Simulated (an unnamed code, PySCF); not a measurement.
System: methanol, CH4O, net charge 0, singlet state. SMILES: CO
Geometry: optimised at B3LYP-D3(BJ)/def2-TZVP (unnamed code).

Wanted: enthalpy of formation at 298 K, in kcal/mol. Terms: dispersion terms only where a functional's name holds one; open shells spin-unrestricted; no spin-orbit coupling; non-relativistic; six Cartesian d functions in 6-31G* and its kin unless marked 5d. Ab initio and DFT rows: single points at B3LYP-D3(BJ) geometries (unnamed code), with unscaled harmonic terms from B3LYP/6-31G* at its own minima, enthalpies of formation by atomisation with measured atoms.

```tsv
species	coefficient	E at PBE/6-31G* (unnamed code), Eh	E at M06-2X/def2-TZVPD (PySCF), Eh	H(298 K) - E, kcal/mol
CO (CH4O)	+1	-115.56847	-115.71710	34.95
C atom	-1	-37.78288	-37.84258	-
H atom	-4	-0.49743	-0.49815	-
O atom	-1	-74.97380	-75.06660	-
```

The atoms take no thermal term, since their enthalpies of formation at 0 K are used: the result is the sum of coefficient times E, plus the molecule's thermal term, plus number times (enthalpy of formation minus H(298) - H(0)) over the atoms. Measured values of the atoms (G2/97 table in ASE), kcal/mol:

```tsv
atom	number	enthalpy of formation of the gas at 0 K	H(298) - H(0) of the element's standard state
C	1	169.98	0.25
H	4	51.63	1.01
O	1	58.99	1.04
```

Measured values: Active Thermochemical Tables 1.112 (ions: stationary electron), as tabulated in the package chemicals; they hold spin-orbit and core effects, anharmonicity.  Value to compare with, the measured value: -48.0 kcal/mol. 1 Eh = 627.5095 kcal/mol.

Task: Work the quantity out at each level, and compare with the measured value.

Result: 
- PBE/6-31G*: the sum of coefficient times E is -0.82207 Eh, or -515.86 kcal/mol; the thermal terms add 34.95; the atoms' measured terms add 430.16. Result: -50.7 kcal/mol. Its error against the measured value is -2.7 kcal/mol.
- M06-2X/def2-TZVPD: the sum of coefficient times E is -0.81532 Eh, or -511.62 kcal/mol; the thermal terms add 34.95; the atoms' measured terms add 430.16. Result: -46.5 kcal/mol. Its error against the measured value is 1.5 kcal/mol.
